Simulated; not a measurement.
PBE against CCSD(T) for water. Each level is taken at its own relaxed geometries (where no basis is named, def2-TZVP; correlated levels with the program's default frozen cores; DFT functionals carry a dispersion term only where D3 is named).

The structure compared is the lowest at CCSD(T) among those that both levels reach and that pass the checks made (modes over 15 cm⁻¹, clear bonding, no singlet with degenerate open orbitals and, where defined, T1 under 0.022 for singlets or 0.03 for open shells and <S²> within 0.1 of the pure value). Its geometry at CCSD(T):

```xyz
3

O      0.0042     0.3928    -0.0008
H     -0.7637    -0.1882    -0.0083
H      0.7595    -0.2045     0.0091
```
Charge 0, spin multiplicity 1.

| quantity | BLYP/6-31G* | PBE | r2SCAN | r2SCANh | PBE0 | CAM-B3LYP | MP2 | CCSD(T) | PBE − CCSD(T) |
|---|---|---|---|---|---|---|---|---|---|
| mean O–H bond of the singlet (Å) | 0.980 | 0.971 | 0.962 | 0.959 | 0.960 | 0.961 | 0.962 | 0.963 | +0.008 |
| highest mode of the singlet (cm⁻¹) | 3690 | 3799 | 3901 | 3948 | 3960 | 3930 | 3946 | 3912 | -113 |
| harmonic zero-point energy of the singlet (kcal/mol) | 12.78 | 12.97 | 13.32 | 13.47 | 13.49 | 13.39 | 13.41 | 13.36 | -0.38 |

Singlets are restricted at MP2, CCSD(T). Singlets are unrestricted at BLYP/6-31G*, PBE, r2SCAN, r2SCANh, PBE0, CAM-B3LYP. CCSD(T) started from a stationary point reached with r2SCANh/def2-TZVP; MP2 started from a stationary point reached with r2SCANh/def2-TZVP. Only some starts were tried; other isomers or loose complexes may lie lower. Multiplicity 3 is left out (loose pieces at CCSD(T)). Multiplicity 5 is left out (unconverged or unlike at the two levels, or too high above the lowest end found). Modes are matched by rank, not by symmetry. 

CCSD(T) is a level with limits of its own, so these are differences from it and not errors. Differences are taken before rounding.
Bonds are judged by distance (1.2 times the sum of covalent radii, 1.32 for bridging hydrogen, 1.5 where pieces are held stiffly; atoms across a flat four-ring of two O, N, S or halogen bridges, and doubly bridged s-block atoms, are not joined).
